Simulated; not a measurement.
For antifluorite Na2Se, LDA (plane waves, PAW) gives:

* **lattice parameter a**: 6.644 Å
* **bulk modulus**: 28.7 GPa
* **cohesive energy**: 3.08 eV/atom
* **band gap at the measured cell**: 1.82 eV
* **formation enthalpy**: -1.076 eV/atom

### Question
What does r²SCAN (plane waves, PAW) give for the same quantities?

### Answer

- lattice constant a: 6.783 Å (grows by 2.1 %)
- bulk modulus: 26.2 GPa (decreases by 8.7 %)
- cohesive energy: 2.83 eV/atom (falls by 0.25 eV/atom)
- band gap at the measured cell: 2.61 eV (goes up by 0.79 eV)
- formation enthalpy: -1.265 eV/atom (moves by -0.189 eV/atom)

Changes are worked out from the printed values.

Unless a cell is named, each level is at its own relaxed cell (LDA 24.44, r²SCAN 26.00 Å³/atom).

Spin–orbit coupling is included only where a level's name says +SOC; with heavier elements it mostly lowers gaps and can invert bands. Density-functional gaps are differences of (generalised) Kohn–Sham levels.

Caveats: an element that serves as reference has a cell well above its measured volume (r²SCAN). The program's density-functional and Hartree–Fock values are scalar-relativistic unless marked +SOC, with PAW data made under PBE.
